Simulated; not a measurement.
Isomers

Structures of C₂H₃NS, closed shell, relaxed at PBE0-D4/def2-TZVP (vibrations not checked; lower isomers may exist, and structures with a doubtful reference or unclear bonds are left out). Basis: def2-TZVPP; cores frozen in the correlated methods. B3LYP uses VWN-RPA correlation.

Q: Rank them by CCSD(T) energy, lowest first, and give each one's height above the lowest. Links in brackets join atoms within 1.22 times the sum of their covalent radii (1.1 for two metals). (An estimate is asked for; the value comes from the calculation.)
A.
C₂H₃NS (SC1=CN1)
```
7
angstrom
S -0.7847 1.7895 -0.1816
C -0.0479 0.2651 -0.0483
C 0.1514 -0.9898 -0.1773
N 1.3027 -0.1754 0.3768
H -1.8996 1.3545 -0.7949
H -0.0097 -1.9735 -0.5719
H 1.2879 -0.2703 1.3972
```
B.
C₂H₃NS ([CH2][SH][C][N])
```
7
angstrom
C -0.5905 0.7686 -0.1687
S 0.8203 0.3939 0.5409
C 1.3486 -1.3898 0.5824
N 1.6286 -2.4967 0.4128
H -0.4661 1.1147 -1.1858
H 0.5373 0.3079 1.8549
H -1.5156 0.2884 0.1176
```
C.
C₂H₃NS (CSC#N)
```
7
angstrom
C -0.6084 0.7237 -0.1919
S 0.7466 0.3219 0.9375
C 1.1053 -1.2281 0.3989
N 1.3748 -2.2964 0.0501
H -0.2609 0.7126 -1.2228
H -0.9195 1.7325 0.0804
H -1.4379 0.0337 -0.0522
```
D.
C₂H₃NS (N=C=CS)
```
7
angstrom
N -0.0973 1.0517 0.9695
C 0.0453 0.0283 0.3338
C 0.2725 -1.0119 -0.4309
S -0.8099 -1.3460 -1.7776
H 1.0689 -1.7012 -0.1790
H -0.7363 1.0277 1.7604
H -0.0464 -0.8484 -2.7695
```

A: By the calculation: C (0.0 kJ/mol), D (98.6 kJ/mol), B (275.6 kJ/mol), A (303.0 kJ/mol). Heights count from the lowest.

Q: Do PBE-D4, r2SCAN-D4, PBE0-D4, B3LYP-D4, wB97M-V, HF, MP2 give the same order? (Judge from chemistry; the calculation decides.)

A: Computed: All do.

The T1 diagnostic stays at or below 0.016. The restricted Hartree–Fock reference is unstable towards an unrestricted one at one or more of these structures.

For scale, one of the runs: CCSD(T)/def2-TZVPP, 177 basis functions, launched by `dft run in.yaml --threads 2 --pin off --events-out ev --progress --plain --max-ram 4352MiB`. Time: 37 s of wall clock on 2 CPU threads of an Arm Neoverse V2; the host was shared. Peak host memory: 1.6 GiB.
